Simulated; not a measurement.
`N#CCOCF` → 3 C• + F• + 4 H• + N• + O•  (atomization)

Isolated molecules relaxed with PBE0-D4/def2-TZVP; ΔE leaves out vibrations. CCSD(T)/CBS adds triple-zeta CCSD(T) − MP2 to the extrapolated MP2 energy (def2 sets, frozen cores). This one scheme is used for every species, atoms too. DFT in def2-TZVPP. No spin–orbit coupling; open shells (•) take unrestricted orbitals. Spin–orbit coupling would lower the free atoms: a little for C, F, O. Each species was taken in one conformer, which may not be the lowest.

```tsv
species	r2SCAN energy (Eh)
`N#CCOCF`	-346.46859
C•	-37.83292
F•	-99.72763
H•	-0.49993
N•	-54.58101
O•	-75.05861
```

Problem. Work out ΔE.

Solution. ΔE = 4 × (-0.49993) + 3 × (-37.83292) + (-99.72763) + (-54.58101) + (-75.05861) − (-346.46859) = 1.60286 Eh = +1005.8 kcal/mol. CCSD(T)/CBS gives +1004.8 kcal/mol.

Largest T1 diagnostic among the species: 0.013.

In def2-TZVPP, CCSD(T) changes the Hartree–Fock value by +291.9 kcal/mol (the triples alone add +21.1 kcal/mol) and MP2 changes it by +324.7 kcal/mol; breaking electron pairs costs correlation energy, which Hartree–Fock lacks. The D4 term adds +6.0 kcal/mol with B3LYP and +3.1 kcal/mol with PBE0; it sums over pairs of atoms, weighted by their polarisabilities, and B3LYP, whose exchange is more repulsive, gets the larger term.

B3LYP here is the variant with VWN-RPA as its local correlation; programs differ in this.

For atomizations the MP2-based limit and the directly extrapolated one differ by several kJ/mol either way, and by 10 to 25 for some Ge, Se and Sn compounds, so smaller differences from it don't rank the levels.

Wall times of runs on species here (10 atoms): PBE0-D4/def2-TZVPP single point, 2.1 s; PBE0-D4/def2-TZVP relaxation, 20 s; CCSD(T)/def2-TZVPP single point, 2.5 min. They ran on 4 threads of Arm Neoverse V2. The hosts were shared, so the times are rough. The program was a development build.
